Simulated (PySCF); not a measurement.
Species: C4H8O.
Geometry (PBE0-D3(BJ)/def2-SVP, Å), atoms numbered from 1 in this order:
```
atom  x, y, z in Å
C1     1.3692   -0.4868    0.1236
C2     0.0526    0.1556   -0.3072
C3    -1.1366   -0.7708   -0.0607
C4    -0.1518    1.4435    0.4520
O5    -0.2646    2.5325   -0.0405
H6     1.5295   -1.4338   -0.4138
H7     1.3658   -0.7144    1.2025
H8     2.2281    0.1696   -0.0823
H9     0.0988    0.4302   -1.3735
H10   -1.0009   -1.7220   -0.5975
H11   -2.0802   -0.3196   -0.4025
H12   -1.2408   -1.0073    1.0112
H13   -0.1962    1.3103    1.5697
```

All values: CAM-B3LYP/def2-SVPD (PySCF, non-relativistic), on one gas-phase PBE0-D3(BJ)/def2-SVP geometry that isn't relaxed in the solvent. The solvent is an IEF-PCM continuum (van der Waals radii × 1.2), and excitations are vertical TDDFT with non-equilibrium linear response and a frozen core. The model holds no explicit solvent molecules, cavitation or dispersion.

```
run  E − E(gas) (kJ/mol)  HOMO (eV)  HOMO–LUMO gap (eV)  dipole (D)  lowest singlet (eV)  static polarisability (au)
gas                 0.00      -8.87                9.29        3.07                 4.28                        53.4
  P               -20.40      -8.95                9.40        3.91                 4.39                        69.6
  Q               -15.37      -8.92                9.37        3.70                 4.36                        64.9
```

Question: The runs were made in acetone and chloroform. Which run belongs to which solvent?

Answer: P = acetone, Q = chloroform. The dielectric constants are 4.711 (chloroform), 20.49 (acetone), and the energy falls further as ε rises. The optical constants n² used for the excitations are 2.09, 1.85 in the same order. In this model the ground state sees the solvent through ε alone.

Question: How constant is the ratio of the lowering to (ε − 1)/(2ε + 1)?

Answer: 
```
   solvent  (ε − 1)/(2ε + 1)  E − E(gas) (kJ/mol)  ratio (kJ/mol)  polarisation term (kJ/mol)
chloroform             0.356               -15.37           -43.2                      -17.72
   acetone             0.464               -20.40           -43.9                      -24.64
```

The ratio changes by +1.8 % in size from chloroform to acetone. The polarisation term is half the interaction of the solute with the induced surface charges.

Timing: 3 timed runs behind this (TDDFT CAM-B3LYP/def2-SVPD; inputs of 13 atoms) took 40 to 48 s of wall time each, on one thread (processor not recorded).
